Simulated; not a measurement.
Consider the formal loss of a carbene: `COCCS` → `[CH2]` (triplet) + `COCS`.

Gas-phase electronic energies from the program, PBE0-D4/def2-TZVP geometries. CCSD(T)/CBS is the MP2 limit (def2-TZVPP, def2-QZVPP) plus CCSD(T) − MP2 in def2-TZVPP, frozen cores. This one scheme is used for every species. Functionals use def2-TZVPP. B3LYP here is the variant with VWN-RPA as its local correlation; programs differ in this. Triplets are unrestricted, without spin–orbit coupling. One conformer a species, not always the lowest.

`COCCS`:

Cartesian coordinates in Å:
```
C 1.533 0.924 0.821
O 0.203 0.553 0.585
C 0.034 -0.094 -0.647
C -1.402 -0.536 -0.770
S -1.872 -1.803 0.434
H 1.898 1.623 0.056
H 2.196 0.048 0.837
H 1.570 1.415 1.794
H 0.279 0.595 -1.472
H 0.705 -0.963 -0.720
H -1.563 -0.989 -1.750
H -2.069 0.324 -0.683
H -1.511 -1.097 1.516
```

`[CH2]` (triplet):

```xyz
3

C    -0.203    0.040   -0.182
H    -0.352   -0.844    0.419
H     0.555    0.805   -0.236
```

`COCS`:

Z-matrix (Å, degrees):
```
C
O 1 1.407
H 1 1.098 2 111.0
H 1 1.095 2 111.3 3 -121.4
H 1 1.089 2 107.1 3 119.0
C 2 1.386 1 114.0 3 59.7
S 6 1.823 2 115.7 1 69.3
H 6 1.089 2 107.0 1 -169.1
H 6 1.098 2 111.8 1 -49.7
H 7 1.342 6 96.0 2 68.6
```

```tsv
level	ΔE (kcal/mol)
B3LYP-D4	101.9
ωB97X-V	107.0
SCS-MP2/def2-TZVPP	105.2
CCSD/def2-TZVPP	99.5
CCSD(T)/def2-TZVPP	101.9
SCS-MP2/def2-QZVPP	107.1
HF/CBS(def2)	70.4
MP2/CBS(def2)	107.6
```

(1) What does CCSD(T)/CBS give? (Best estimate.)

Largest T1 diagnostic among the species: 0.011.

Answers

(1) The program gave: +104.5 kcal/mol. The listed levels differ from it by -2.6, 2.5, 0.7, -5.0, -2.6, 2.6, -34.1, 3.1 kcal/mol.

The D4 term adds +2.3 kcal/mol with B3LYP and +1.3 kcal/mol with PBE0; it sums over pairs of atoms, weighted by their polarisabilities, and B3LYP, whose exchange is more repulsive, gets the larger term. In def2-TZVPP, CCSD(T) changes the Hartree–Fock value by +31.5 kcal/mol (the triples alone add +2.3 kcal/mol) and MP2 changes it by +34.6 kcal/mol.

CCSD(T)/CBS has its own doubt, a few kJ/mol and more with outer-core shells, so smaller differences from it don't rank the levels.

Wall times of runs on species here (3 to 13 atoms): PBE0-D4/def2-TZVPP single point (3 runs), 0.5 to 3.4 s each; wB97X-V/def2-TZVPP single point (3 runs), 0.96 to 7 s each; PBE0-D4/def2-TZVP relaxation (3 runs), 2.4 to 30 s each; PBE0-D4/def2-TZVP vibrational analysis (2 runs), 1.9 s to 2.2 min each. They ran on 2 to 4 threads of AMD EPYC 7R13 or Intel Xeon 6975P-C. The hosts were shared, so the times are rough. The program was a development build.
